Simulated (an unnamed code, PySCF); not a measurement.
This PySCF input computes a CAM-B3LYP/def2-TZVPD energy:

```python
from pyscf import gto, scf, dft

mol = gto.M(
    atom='''
    S     0.00303761   -0.00614235    0.36569188
    O     0.01672100    1.24449272   -0.34505602
    O    -0.02279623   -1.23220801   -0.38632774
    ''',
    basis='def2-tzvpd',
    charge=0,
    spin=0,
    verbose=4,
)

mf = dft.RKS(mol, xc='camb3lyp').density_fit(auxbasis='def2-universal-jkfit')
mf.grids.level = 3
mf.conv_tol = 1e-9
mf.max_cycle = 100
mf.max_memory = 1500
mf.kernel()
if not mf.converged:
    mf = mf.newton()
    mf.kernel(mf.make_rdm1())
mf.analyze()
```

Problem. Write an input for the same energy in the unnamed code and say what it gives.

Solution. 
Unnamed-code input:
```yaml
crystal:
  periodic: [false, false, false]
  atoms:
    - {symbol: S, position_ang: [0.00303761, -0.00614235, 0.36569188]}
    - {symbol: O, position_ang: [0.01672100, 1.24449272, -0.34505602]}
    - {symbol: O, position_ang: [-0.02279623, -1.23220801, -0.38632774]}
basis:
  gaussian:
    orbitals: def2-TZVPD
hamiltonian:
  xc: {name: CAM-B3LYP}
output: {forces: true}
```
It gives -548.67571 Eh, and PySCF -548.67570 Eh, a difference of 0.01 mEh.
